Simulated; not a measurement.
in.yaml

```yaml
crystal:
  periodic: [false, false, false]
  atoms:
    - {symbol: B, position_ang: [0.000000, -0.171159, 1.500958]}
    - {symbol: Al, position_ang: [0.000000, 0.181757, -0.523440]}
    - {symbol: H, position_ang: [0.000000, 0.432201, 2.534968]}
    - {symbol: H, position_ang: [0.000000, -3.461830, -4.622041]}
basis:
  gaussian: {orbitals: 6-31G}
correlation: {method: fic_mrcisd_q, electrons: outside_noble_gas, active_space: {window: {electrons: 8, orbitals: 10}, shells: [{species: Al, l: s, shell: 3}, {species: Al, l: p, shell: 3}, {species: B, l: s, shell: 2}, {species: B, l: p, shell: 2}, {species: H, l: s, shell: 1}]}}
```

```sh
$ dft run in.yaml --threads 1 --pin off --events-out ev --progress --plain --max-ram 2393MiB
```

Output:

```
539 factors; integrals over basis functions are off by at most 1.6e-7 eV
mean field evaluation 1: about -7271.5850 eV, gradient 1.5e1 eV
mean field evaluation 2: about -7271.5840 eV, gradient 1.5e1 eV
mean field evaluation 4: about -7272.4842 eV, gradient 9.7e0 eV
mean field evaluation 8: about -7272.4978 eV, gradient 9.3e0 eV
mean field evaluation 16: about -7274.9180 eV, gradient 5.3e-6 eV
mean field evaluation 32: about -7274.4824 eV, gradient 3.2e0 eV
mean field evaluation 64: about -7272.9972 eV, gradient 1.2e1 eV
mean field -7274.91796188 eV, -267.3483039825 hartree, gradient 9.3e-6 eV, S^2 0.000000; 8 other end points of the search recorded, 0 dependent functions left out; unrestricted orbitals would lower it
reference -7274.91796188 eV, -267.3483039825 hartree; 10, 10 occupied and 16, 16 virtual orbitals, 539 factors
state -7281.48430671 eV, -267.5896127044 hartree
contracted CI cycle   1: correlation 0.00000000 eV, 0.0000000000 hartree, residual 5.14e0 eV
contracted CI cycle   2: correlation -0.65332324 eV, -0.0240091862 hartree, residual 1.22e0 eV
contracted CI cycle   3: correlation -0.68588698 eV, -0.0252058818 hartree, residual 3.06e-1 eV
contracted CI cycle   4: correlation -0.68796011 eV, -0.0252820676 hartree, residual 8.28e-2 eV
contracted CI cycle   5: correlation -0.68811342 eV, -0.0252877017 hartree, residual 2.33e-2 eV
contracted CI cycle   6: correlation -0.68812596 eV, -0.0252881625 hartree, residual 6.63e-3 eV
contracted CI cycle   7: correlation -0.68812700 eV, -0.0252882009 hartree, residual 1.78e-3 eV
contracted CI cycle   8: correlation -0.68812707 eV, -0.0252882035 hartree, residual 4.66e-4 eV
state -7281.48430671 eV, -267.5896127044 hartree; corrected -7282.18717525 eV, -267.6154426468 hartree
Total energy: -7282.18717525 eV, -267.6154426468 hartree
Checks for a lower state left out: starts, orbital_swaps
```

For the same geometry and basis full CI lies 6.2 meV lower.

Ran on 1 thread of Arm Neoverse V2, shared host: 7 s wall, 0.51 GiB peak host memory.
